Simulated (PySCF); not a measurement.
Molecule: SMILES OC1COC1, C3H6O2.

Atoms are numbered as in `[OH:1][CH:2]1[CH2:3][O:4][CH2:5]1`; H(Xn) means a hydrogen on atom n. Ha(C3), Ha(C5) are cis to O1 on the ring; Hb(C3), Hb(C5) are trans to O1 on the ring.

Spin–spin couplings on one PBE0-D3(BJ)/def2-SVP geometry, PySCF 2.14.0 with density-fitted response routines, gas phase, non-relativistic, equivalent pairs averaged (without the spin–dipole term); isotopes 13C, 1H, 17O; basis pcJ-1.

Task: How do the couplings (Hz) change with the functional? Times are CPU seconds on shared hosts with different chips, so compare them loosely.

Result: 
| functional | functions | 1J(C3,Hb(C3)) | 1J(C2,H(C2)) | 1J(C3,Ha(C3)) | 1J(O1,H(O1)) | 1J(C2,C3) | 1J(O1,C2) | 2J(Ha(C3),Hb(C3)) | core-s |
| --- | --- | --- | --- | --- | --- | --- | --- | --- | --- |
| HF | 195 | 190.8 | 190.1 | 179.6 | -103.3 | 67.7 | 3.6 | -21.9 | 26 |
| LDA | 195 | 120.7 | 120.8 | 112.5 | -60.3 | 14.5 | 27.0 | -5.6 | 15 |
| PBE | 195 | 143.0 | 144.7 | 134.2 | -61.0 | 24.4 | 26.9 | -7.3 | 20 |
| KT2 | 195 | 151.5 | 152.8 | 141.8 | -59.4 | 15.8 | 30.1 | -10.6 | 20 |
| B3LYP | 195 | 156.8 | 157.4 | 147.4 | -71.7 | 31.4 | 22.6 | -8.6 | 14 |
| PBE0 | 195 | 148.7 | 149.7 | 139.3 | -68.8 | 30.8 | 22.1 | -9.3 | 27 |
| B97-2 | 195 | 142.5 | 142.8 | 133.6 | -69.3 | 29.8 | 20.9 | -7.9 | 25 |
| BHandHLYP | 195 | 169.1 | 169.0 | 158.8 | -83.4 | 42.1 | 16.0 | -11.4 | 26 |
| CAM-B3LYP | 195 | 154.8 | 155.2 | 144.9 | -72.9 | 31.6 | 20.5 | -9.1 | 42 |
